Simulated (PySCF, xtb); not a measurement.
Ligand series Mo(CO)5L. Isolated molecules, 0 K electronic values unless said otherwise. One relaxed conformer stands for each flexible species; it need not be the lowest. Multiplicities are imposed; where one is given, others were not computed. Strings in code marks are SMILES.

Quantity: electronic binding energy of the ligand (relaxed singlet parts, no counterpoise or zero-point term), in eV.

Level 1: B3LYP-D3(BJ)/def2-TZVP // BP86-D3(BJ)/def2-SVP (PySCF)
Level 2: PBE-D3(BJ)/def2-TZVP // BP86-D3(BJ)/def2-SVP (PySCF)
Level 3: TPSSh-D3(BJ)/def2-TZVP // BP86-D3(BJ)/def2-SVP (PySCF)
Level 4: GFN2-xTB (xtb)

| species | level 1 | level 2 | level 3 | level 4 |
|---|---|---|---|---|
| CNCH3: [Mo(CO)5(CNCH3)] | 1.92 | 2.04 | 2.07 | 3.34 |
| NH3: [Mo(CO)5(NH3)] | 1.37 | 1.41 | 1.46 | 1.95 |
| CS: [Mo(CO)5(CS)] | 2.54 | 2.65 | 2.69 | 3.50 |
